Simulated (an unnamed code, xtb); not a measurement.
Molecule: BCl3 (charge 0, triplet). 
Coordinates optimised at B3LYP-D3(BJ)/def2-TZVP (unnamed code):
```xyz
4

B      0.5880     0.2873     0.1186
Cl     1.3930    -0.9110    -0.8878
Cl    -0.6200    -0.3488     1.4641
Cl    -0.9459     1.1753    -0.6112
```
Charge 0, spin multiplicity 3.

Harmonic wavenumbers from GFN2-xTB (xtb, at its own minimum), cm⁻¹: 151, 188, 261, 416, 529, 593.

**Question.** Give the harmonic wavenumbers at B3LYP-D3(BJ)/def2-TZVP (unnamed code, finite differences of forces, unscaled).

**Answer.** 190, 223, 298, 409, 512, 807 cm⁻¹. Zero-point energy 3.5 kcal/mol.

**Question.** From these and the geometry, give the ideal-gas thermochemistry at 298.15 K and 1 atm (rigid rotor, harmonic oscillator).

**Answer.** Point group Cs, rotational symmetry number 1. Rotational constants 4.082, 2.534, 1.608 GHz. S(trans) 40.19, S(rot) 27.36, S(vib) 7.35, S(elec, spin only) 2.18, S 77.1 cal/(mol K). H(298) - H(0) 3.70 kcal/mol; G - E(el) -15.8 kcal/mol.
